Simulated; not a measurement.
Consider the hydrogenolysis of a C–F bond: `FCCF` + H₂ → `CCF` + H–F.

Isolated molecules relaxed with PBE0-D4/def2-TZVP; ΔE leaves out vibrations. CCSD(T)/CBS is the MP2 limit (def2-TZVPP, def2-QZVPP) plus CCSD(T) − MP2 in def2-TZVPP, frozen cores. This one scheme is used for every species. DFT in def2-TZVPP. Each species was taken in one conformer, which may not be the lowest.

`FCCF`:

Cartesian coordinates in Å:
```
F 1.050 0.999 0.994
C 0.438 0.586 -0.169
C -0.412 -0.623 0.075
F -1.536 -0.294 0.801
H -0.170 1.413 -0.548
H 1.216 0.342 -0.900
H -0.733 -1.042 -0.886
H 0.147 -1.379 0.633
```

H₂:

Cartesian coordinates in Å:
```
H -0.263 -0.255 0.073
H 0.263 0.255 -0.073
```

`CCF`:

Cartesian coordinates in Å:
```
C -0.289 -0.571 0.427
C 0.225 0.531 -0.457
F 1.308 1.156 0.142
H -1.142 -1.062 -0.049
H -0.614 -0.175 1.391
H 0.485 -1.321 0.601
H -0.538 1.295 -0.632
H 0.564 0.147 -1.424
```

H–F:

Z-matrix (Å, degrees):
```
F
H 1 0.920
```

```csv
level,ΔE (kcal/mol)
revPBE,-24.4
CCSD(T)/def2-SVP,-24.2
HF/CBS(def2),-25.5
MP2/CBS(def2),-28.5
```

Question: What does CCSD(T)/CBS give? (Best estimate.)

Answer: Computed: -27.1 kcal/mol. The listed levels differ from it by 2.7, 2.9, 1.6, -1.4 kcal/mol.

Largest T1 diagnostic among the species: 0.011.

In def2-TZVPP, CCSD(T) changes the Hartree–Fock value by −0.8 kcal/mol (the triples alone add +0.5 kcal/mol) and MP2 changes it by −2.3 kcal/mol. From BLYP to BHLYP (50 % exact exchange), in def2-TZVPP and without D4, ΔE moves by −2.2 kcal/mol. At CCSD(T), def2-SVP lies +2.9 kcal/mol from the extrapolated value and def2-TZVPP +0.8 kcal/mol.

CCSD(T)/CBS has its own doubt, a few kJ/mol and more with outer-core shells, so smaller differences from it don't rank the levels.

Wall-clock times of runs on species here (2 to 8 atoms): CCSD(T)/def2-QZVPP single point (2 runs), 0.15 to 0.75 s each on 2 threads; PBE0-D4/def2-TZVPP single point (4 runs), 0.05 to 1.6 s each on 2 to 4 threads; CCSD(T)/def2-TZVPP single point (4 runs), 0.1 to 22 s each on 2 to 4 threads; PBE0-D4/def2-TZVP vibrational analysis (4 runs), 0.15 to 32 s each on 2 to 4 threads. The processor was Arm Neoverse V2 (where recorded). Some hosts were shared, so the times are rough. The program was a development build.
